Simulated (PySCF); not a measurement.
# C3H6O (methoxyethene): levels of theory compared

Aim: a comparison of 6 runs (HF/STO-3G, HF/def2-SVP, HF/def2-TZVP, PBE/6-31+G*, PBE0/6-31G**, CCSD(T)/3-21G) of C3H6O (methoxyethene). The job is set up through a Python script.

The results are computed with PySCF 2.14.0.

## 1. The system as given

C3H6O: 10 atoms, total charge 0, spin state singlet. As SMILES, `C=COC`. The shape is that of a PBE0-D4/def2-TZVP optimisation. This is one conformer, not always the lowest.

Bond lengths: C1–C2 1.330 Å, C2–O3 1.344 Å, O3–C4 1.408 Å, C1–H5 1.081 Å, C1–H6 1.081 Å, C2–H7 1.085 Å, C4–H8 1.089 Å, C4–H9 1.095 Å, C4–H10 1.095 Å. Some angles: C1–C2–O3 128.1°, C2–O3–C4 116.4°, C1–C2–H7 121.8°, O3–C2–H7 110.2°, C2–C1–H5 123.6°, C2–C1–H6 118.7°, O3–C4–H8 106.6°, O3–C4–H9 111.0°, O3–C4–H10 111.0°, H5–C1–H6 117.7°.

## 2. Energy and forces at HF/STO-3G (run 1)

The input, calc.py:

```python
from pyscf import gto, scf

system = gto.M(
    atom='''
C      0.061100     1.327000     0.560400
C     -0.924700     0.473000     0.301200
O     -0.835900    -0.758000    -0.230900
C      0.458100    -1.206300    -0.556900
H      1.102900     1.116300     0.361700
H     -0.184400     2.286300     0.993500
H     -1.960900     0.714900     0.512600
H      0.345600    -2.207000    -0.970200
H      0.925000    -0.551800    -1.301000
H      1.096300    -1.245600     0.332600
''',
    basis='sto-3g',
    verbose=3,
    max_memory=1860,
)

calc0 = scf.RHF(system)
calc0.conv_tol = 1e-10
calc0.kernel()
if not calc0.converged:
    calc0 = calc0.newton().run(calc0.mo_coeff, calc0.mo_occ)

e_tot = calc0.e_tot
print('E(%s) = %.9f' % ('HF', e_tot))
grad = calc0.nuc_grad_method().kernel()
dip = calc0.dip_moment()
pop, q = calc0.mulliken_pop()
```

Launch:

```console
$ OMP_NUM_THREADS=1 python calc.py
```

Output:

```text
converged SCF energy = -189.493348910643
E(HF) = -189.493348911
--------------- RHF gradients ---------------
         x                y                z
0 C     0.0197744875     0.0088613192     0.0016801402
1 C    -0.0271734226    -0.0519620484    -0.0192066237
2 O     0.0261613719     0.0410229423     0.0146651689
3 C    -0.0163975996    -0.0026864734     0.0006038562
4 H     0.0050195081    -0.0019570379    -0.0013541422
5 H    -0.0036125277     0.0023099324     0.0013589422
6 H     0.0034176215    -0.0029674928    -0.0016186455
7 H    -0.0019174473     0.0025119295     0.0012554824
8 H    -0.0027793143     0.0029882982    -0.0000064763
9 H    -0.0024926777     0.0018786309     0.0026222979
----------------------------------------------
Dipole moment(X, Y, Z, Debye):  0.84094, -0.03831, -0.10431
 ** Mulliken pop  **
pop of  0 C 1s            1.99274
pop of  0 C 2s            1.13464
pop of  0 C 2px           0.96258
pop of  0 C 2py           0.99483
pop of  0 C 2pz           1.10285
pop of  1 C 1s            1.99320
pop of  1 C 2s            1.11820
pop of  1 C 2px           1.01907
pop of  1 C 2py           0.83091
pop of  1 C 2pz           0.95890
pop of  2 O 1s            1.99737
pop of  2 O 2s            1.78977
pop of  2 O 2px           1.37287
pop of  2 O 2py           1.34591
pop of  2 O 2pz           1.74315
pop of  3 C 1s            1.99232
pop of  3 C 2s            1.17647
pop of  3 C 2px           0.83333
pop of  3 C 2py           1.02121
pop of  3 C 2pz           1.02605
pop of  4 H 1s            0.94310
pop of  5 H 1s            0.93951
pop of  6 H 1s            0.92540
pop of  7 H 1s            0.92064
pop of  8 H 1s            0.93250
pop of  9 H 1s            0.93249
 ** Mulliken atomic charges  **
charge of    0C =     -0.18764
charge of    1C =      0.07972
charge of    2O =     -0.24907
charge of    3C =     -0.04937
charge of    4H =      0.05690
charge of    5H =      0.06049
charge of    6H =      0.07460
charge of    7H =      0.07936
charge of    8H =      0.06750
charge of    9H =      0.06751
```

It took 1.4 s on 1 thread of Intel Xeon at 2.70GHz, shared host; peak memory 0.12 GiB.

## 3. Energy and forces at HF/def2-SVP (run 2)

The input, run.py:

```python
# C=COC
from pyscf import gto, scf

mol = gto.M(
    atom=[
    ('C', (0.061100, 1.327000, 0.560400)),
    ('C', (-0.924700, 0.473000, 0.301200)),
    ('O', (-0.835900, -0.758000, -0.230900)),
    ('C', (0.458100, -1.206300, -0.556900)),
    ('H', (1.102900, 1.116300, 0.361700)),
    ('H', (-0.184400, 2.286300, 0.993500)),
    ('H', (-1.960900, 0.714900, 0.512600)),
    ('H', (0.345600, -2.207000, -0.970200)),
    ('H', (0.925000, -0.551800, -1.301000)),
    ('H', (1.096300, -1.245600, 0.332600)),
],
    charge=0,
    verbose=3,
    basis='def2-svp',
    max_memory=1860,
)

myscf = scf.RHF(mol)
myscf.conv_tol = 1e-10
myscf.kernel()
if not myscf.converged:
    myscf = myscf.newton().run(myscf.mo_coeff, myscf.mo_occ)

e_final = myscf.e_tot
print('E(%s) = %.9f' % ('HF', e_final))
grad = myscf.nuc_grad_method().kernel()
dip = myscf.dip_moment()
pop, q = myscf.mulliken_pop()
```

Launch:

```console
$ OMP_NUM_THREADS=1 python run.py
```

Output:

```text
converged SCF energy = -191.775383929532
[... 9 lines left out ...]
Dipole moment(X, Y, Z, Debye):  1.02801, -0.06309, -0.13445
[... 97 lines left out ...]
charge of    9H =      0.03200
```

Wall time 11 s (1 thread of Intel Xeon at 2.70GHz, shared host); peak memory 0.17 GiB.

Runs 3 to 4 aren't shown in full; the table further down has their settings and results.

## 4. Energy and forces at PBE0/6-31G(d,p) (spherical functions) (run 5)

The input, run.py:

```python
# C=COC
import pyscf.grad
from pyscf import gto, dft

mol = gto.Mole()
mol.atom = [
    ('C', (0.061100, 1.327000, 0.560400)),
    ('C', (-0.924700, 0.473000, 0.301200)),
    ('O', (-0.835900, -0.758000, -0.230900)),
    ('C', (0.458100, -1.206300, -0.556900)),
    ('H', (1.102900, 1.116300, 0.361700)),
    ('H', (-0.184400, 2.286300, 0.993500)),
    ('H', (-1.960900, 0.714900, 0.512600)),
    ('H', (0.345600, -2.207000, -0.970200)),
    ('H', (0.925000, -0.551800, -1.301000)),
    ('H', (1.096300, -1.245600, 0.332600)),
]
mol.max_memory = 1860
mol.charge = 0
mol.verbose = 3
mol.basis = '6-31g**'
mol.build()

mf = dft.RKS(mol, xc='pbe0')
mf.conv_tol = 1e-10
mf.grids.level = 5
mf.kernel()
if not mf.converged:
    mf = mf.newton().run(mf.mo_coeff, mf.mo_occ)

e_tot = mf.e_tot
print('E(%s) = %.9f' % ('PBE0', e_tot))
grad = mf.Gradients().kernel()
mf.analyze()
```

Launch:

```console
$ OMP_NUM_THREADS=1 python run.py
```

Output:

```text
converged SCF energy = -192.888475951691
[... 15 lines left out ...]
MO #6   energy= -0.780071084351984 occ= 2
[... 9 lines left out ...]
MO #16  energy= -0.235492152252662 occ= 2
[... 9 lines left out ...]
MO #26  energy= 0.366125851902494  occ= 0
[... 9 lines left out ...]
MO #36  energy= 0.858053753136769  occ= 0
[... 9 lines left out ...]
MO #46  energy= 1.26552875759512   occ= 0
[... 9 lines left out ...]
MO #56  energy= 1.92051730527956   occ= 0
[... 9 lines left out ...]
MO #66  energy= 2.33578751255212   occ= 0
[... 9 lines left out ...]
MO #76  energy= 2.79679783783115   occ= 0
[... 9 lines left out ...]
MO #86  energy= 3.74804324360855   occ= 0
[... 11 lines left out ...]
Dipole moment(X, Y, Z, Debye):  0.89690, -0.21464, -0.18509
```

It took 36 s on 1 thread of Intel Xeon at 2.70GHz, shared host; peak memory 0.86 GiB.

## 5. A single-point energy at CCSD(T)/3-21G (run 6)

The input, run.py:

```python
# C=COC
from pyscf import gto, scf, cc

mol = gto.M(
    atom='''
C    0.061100   1.327000   0.560400
C   -0.924700   0.473000   0.301200
O   -0.835900  -0.758000  -0.230900
C    0.458100  -1.206300  -0.556900
H    1.102900   1.116300   0.361700
H   -0.184400   2.286300   0.993500
H   -1.960900   0.714900   0.512600
H    0.345600  -2.207000  -0.970200
H    0.925000  -0.551800  -1.301000
H    1.096300  -1.245600   0.332600
''',
    verbose=3,
    spin=0,
    basis='3-21g',
    max_memory=1860,
)

mf = scf.RHF(mol)
mf.conv_tol = 1e-10
mf.kernel()
if not mf.converged:
    mf = mf.newton().run(mf.mo_coeff, mf.mo_occ)

mycc = cc.CCSD(mf, frozen=4)
mycc.kernel()
e_t = mycc.ccsd_t()
energy = mycc.e_tot + e_t
print('E(%s) = %.9f' % ('CCSD(T)', energy))
mf.analyze()
```

Launch:

```console
$ OMP_NUM_THREADS=1 python run.py
```

Output:

```text
converged SCF energy = -190.852651018129
E(CCSD) = -191.2742116055533  E_corr = -0.4215605874246373
CCSD(T) correction = -0.0118617835350651
E(CCSD(T)) = -191.286073389
**** MO energy ****
MO #1   energy= -20.4845199989283  occ= 2
MO #2   energy= -11.2393393937781  occ= 2
MO #3   energy= -11.2260159966837  occ= 2
MO #4   energy= -11.153043082326   occ= 2
MO #5   energy= -1.41831679088613  occ= 2
MO #6   energy= -1.03167215437456  occ= 2
MO #7   energy= -0.953576925003427 occ= 2
MO #8   energy= -0.771077385332445 occ= 2
MO #9   energy= -0.699413005084815 occ= 2
MO #10  energy= -0.652482563398792 occ= 2
MO #11  energy= -0.652384583707253 occ= 2
MO #12  energy= -0.572263282891277 occ= 2
MO #13  energy= -0.527700238265391 occ= 2
MO #14  energy= -0.497317563028659 occ= 2
MO #15  energy= -0.487313322822186 occ= 2
MO #16  energy= -0.340657390764908 occ= 2
MO #17  energy= 0.208686997371831  occ= 0
MO #18  energy= 0.275732685705424  occ= 0
MO #19  energy= 0.294549887694923  occ= 0
MO #20  energy= 0.326704988910004  occ= 0
MO #21  energy= 0.340771698041534  occ= 0
MO #22  energy= 0.349413277677843  occ= 0
MO #23  energy= 0.352768179742278  occ= 0
MO #24  energy= 0.417243024860992  occ= 0
MO #25  energy= 0.543157831491079  occ= 0
MO #26  energy= 0.589935257304206  occ= 0
MO #27  energy= 0.889753593382078  occ= 0
MO #28  energy= 0.932420346271847  occ= 0
MO #29  energy= 0.933942644698853  occ= 0
MO #30  energy= 0.980014198699649  occ= 0
MO #31  energy= 1.01634922576162   occ= 0
MO #32  energy= 1.0768242214283    occ= 0
MO #33  energy= 1.10009757241327   occ= 0
MO #34  energy= 1.11767921348197   occ= 0
MO #35  energy= 1.19992832818414   occ= 0
MO #36  energy= 1.30198210383915   occ= 0
MO #37  energy= 1.31023961149007   occ= 0
MO #38  energy= 1.33642973620928   occ= 0
MO #39  energy= 1.36059149568155   occ= 0
MO #40  energy= 1.48852299584946   occ= 0
MO #41  energy= 1.58002937137604   occ= 0
MO #42  energy= 1.6325324439783    occ= 0
MO #43  energy= 1.91755215239821   occ= 0
MO #44  energy= 1.94112357882677   occ= 0
MO #45  energy= 1.96992695892045   occ= 0
MO #46  energy= 2.10551113085122   occ= 0
MO #47  energy= 2.46713643048343   occ= 0
MO #48  energy= 3.58761751281734   occ= 0
 ** Mulliken atomic charges  **
charge of    0C =     -0.33173
charge of    1C =      0.15355
charge of    2O =     -0.39242
charge of    3C =     -0.03008
charge of    4H =      0.10034
charge of    5H =      0.10679
charge of    6H =      0.11147
charge of    7H =      0.10808
charge of    8H =      0.08699
charge of    9H =      0.08700
Dipole moment(X, Y, Z, Debye):  1.19389,  0.05253, -0.10271
```

Wall time 3.9 s (1 thread of Intel Xeon at 2.70GHz, shared host); peak memory 0.15 GiB.

## 6. All runs side by side

```tsv
run	level	integration grid	task	energy (Eh)	dipole moment (D) of the reference	HOMO energy (eV)	LUMO energy (eV)	wall time
1	HF/STO-3G	–	gradient	-189.493349	0.85	-7.33	9.13	1.4 s
2	HF/def2-SVP	–	gradient	-191.775384	1.04	-9.40	5.17	11 s
3	HF/def2-TZVP	–	gradient	-191.996387	0.95	-9.41	4.12	50 s
4	PBE/6-31+G* (spherical functions)	5	gradient	-192.871351	1.00	-5.49	-0.13	33 s
5	PBE0/6-31G** (spherical functions)	5	gradient	-192.888476	0.94	-6.41	1.46	36 s
6	CCSD(T)/3-21G	–	energy	-191.286073	1.20	-9.27	5.68	3.9 s
```

## 7. What came out

| quantity | value |
| --- | --- |
| run 6: total energy | -191.28607 Eh |
| run 6: dipole moment (Hartree–Fock density) | 1.20 D |
| run 6: HOMO energy (Hartree–Fock orbitals) | -9.27 eV |
| run 6: LUMO energy (Hartree–Fock orbitals) | 5.68 eV |
| run 6: HOMO–LUMO gap (Hartree–Fock orbitals) | 14.95 eV |
| run 6: correlation energy (4 core orbitals frozen) | -433.4 mEh |
| run 6: (T) correction | -11.86 mEh |
| run 6: T1 diagnostic | 0.012 |

In words: Over runs 1, 2, 3, 4, 5 the dipole moment (its size) runs from 0.85 D (HF/STO-3G) to 1.04 D (HF/def2-SVP). Over runs 1, 2, 3, 4, 5 the HOMO–LUMO gap runs from 5.36 eV (PBE/6-31+G*) to 16.46 eV (HF/STO-3G). The two ends differ in method and basis. Totals of different functionals can't be ranked against each other. In run 1 the basis is minimal, so the values are rough. All runs together took 2.3 min, the longest 50 s.
